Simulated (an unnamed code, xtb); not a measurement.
# Relative energy of two isomers of C2H3F2O+

We compare a, `CO[C+](F)F`, a singlet, with b, `O[C+](F)CF`, a singlet. Both are isolated ions in the gas phase, relaxed with r2SCAN-D4/def2-SVP; the shapes shown needn't be the lowest conformers.

a (Å):

```xyz
8

C     1.6314   -0.7870   -0.5747
C     2.7725   -1.4581    1.4611
F     2.5197   -0.3725    2.0609
F     3.4288   -2.3062    2.1139
O     2.4148   -1.7088    0.3065
H     2.2704   -0.6471   -1.4536
H     0.7259   -1.3534   -0.8193
H     1.4274    0.1440   -0.0349
```

b (Å):

```yaml
atoms:
  - { symbol: C, position_ang: [-0.6360, 0.3473, 1.0939] }
  - { symbol: C, position_ang: [0.6870, 0.1683, 0.4405] }
  - { symbol: F, position_ang: [-0.6282, -0.2146, 2.3081] }
  - { symbol: F, position_ang: [1.6030, -0.4504, 1.0603] }
  - { symbol: O, position_ang: [0.9087, 0.6201, -0.7134] }
  - { symbol: H, position_ang: [-0.8437, 1.4390, 1.1314] }
  - { symbol: H, position_ang: [-1.4016, -0.0999, 0.4230] }
  - { symbol: H, position_ang: [1.8133, 0.4565, -1.0715] }
```

Estimate E(b) − E(a) at the level CCSD(T)/def2-SVP + ΔMP2/def2-TZVPP.

Not settled: CCSD(T)/def2-SVP + ΔMP2/def2-TZVPP gives E(b) − E(a) = −1.53 kcal/mol, but this leans on the basis-set step: CCSD(T) alone gives +0.96 kcal/mol.

The same difference at several levels:

```csv
level,geometry,E(b) − E(a) (kcal/mol),departure from the last row (kcal/mol),"job, with rough time for the two"
GFN2-xTB,GFN2-xTB,−1.23,+0.29,optimisation
HF/STO-3G,GFN2-xTB,+12.52,+14.04,"single point, 1.5 s"
r2SCAN-D4/def2-SVP//GFN2-xTB,GFN2-xTB,−0.83,+0.69,"single point, 9.3 s"
r2SCAN-D4/def2-SVP,r2SCAN-D4/def2-SVP,−0.51,+1.01,"optimisation, 2.8 min"
HF/def2-SVP,r2SCAN-D4/def2-SVP,−0.14,+1.38,part of the CCSD(T) run
MP2/def2-SVP,r2SCAN-D4/def2-SVP,+1.53,+3.06,part of the CCSD(T) run
CCSD(T)/def2-SVP,r2SCAN-D4/def2-SVP,+0.96,+2.49,single point
CCSD(T)/def2-SVP + ΔMP2/def2-TZVPP,r2SCAN-D4/def2-SVP,−1.53,,"single point, 29 s"
```

As drawn, b has 1 C–C, 1 O–H in place of 1 C–O, 1 C–H.

HF/STO-3G, MP2/def2-SVP, CCSD(T)/def2-SVP put the two in the other order. HF/def2-SVP finds them nearly level. The largest departure from CCSD(T)/def2-SVP + ΔMP2/def2-TZVPP is that of HF/STO-3G, 14.04 kcal/mol. The last row adds to CCSD(T) the change of the MP2 difference between the two basis sets, here −2.49 kcal/mol.

With harmonic frequencies from r2SCAN-D4/def2-SVP (ideal gas, rigid rotor, one conformer each, 298.15 K, 1 atm): on the last row, ΔE + ΔZPE = −1.93 kcal/mol. A mode under 50 cm⁻¹ makes harmonic enthalpies and free energies unreliable, so none is given.

The correlated steps freeze 5 core orbitals. Run with the unnamed code, xtb 6.7.1; the last row on 1 thread of AMD EPYC (Zen 3) on a shared host.
